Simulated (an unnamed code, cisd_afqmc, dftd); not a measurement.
Reaction: CHN (SMILES C#N) → CHN (SMILES [C-]#[NH+])
Each species at its own B3LYP-D3(BJ)/def2-TZVP minimum (unnamed code).

Quantity: isomerisation energy (enthalpy at 298 K, B3LYP-D3(BJ) rigid-rotor harmonic-oscillator terms), in kcal/mol. UHF or UKS for unpaired electrons; spin-orbit terms are left out. Correlated methods leave the cores frozen. Rows without X2C or -DK are non-relativistic. AFQMC is phaseless with a CISD trial state; ± is one standard error, without the phaseless bias. Outlying blocks are dropped, and bars are widened where a walk drifts. Over all cases where full CI ran beside it in this data, AFQMC minus full CI had a median of +0.1 mEh and passed +0.4 mEh in a tenth of the cases. CBS(X,Y): correlation extrapolated as X^-3, Hartree-Fock from the larger set (Q,5: extrapolated as (X+1)exp(-9√X)). A bracket is a step between two methods taken in the basis named. The functionals are non-relativistic, so their misses hold any scalar relativity. '+ core + X2C': CCSD(T) terms for core correlation (cc-pwCVTZ) and scalar relativity (cc-pVTZ-DK).

| level | program | isomerisation energy (kcal/mol) | difference against the last row |
|---|---|---|---|
| r2SCAN-D3(BJ)/def2-TZVPD | unnamed code + dftd3 | 14.3 | -0.6 |
| CAM-B3LYP/def2-TZVPD | unnamed code | 13.1 | -1.8 |
| CCSD/CBS(cc-pVTZ,cc-pVQZ) | unnamed code | 14.2 | -0.7 |
| CCSD/CBS(cc-pVQZ,cc-pV5Z) | unnamed code | 14.3 | -0.6 |
| CCSDT(Q)/cc-pVTZ | unnamed code | 14.6 | -0.3 |
| AFQMC/CISD/cc-pVDZ | cisd_afqmc | 15.3 ± 0.4 | 0.4 |
| AFQMC/CISD/cc-pVTZ | cisd_afqmc | 14.7 ± 0.3 | -0.2 |
| CCSD(T)/CBS(cc-pVQZ,cc-pV5Z) + [CCSDTQ - CCSD(T)]/cc-pVDZ + core + X2C | unnamed code | 14.9 | 0.0 |
| CCSD(T)/CBS(cc-pVQZ,cc-pV5Z) + [CCSDT(Q) - CCSD(T)]/cc-pVQZ + [CCSDTQ - CCSDT(Q)]/cc-pVDZ + core + X2C | unnamed code | 14.9 | 0.0 |
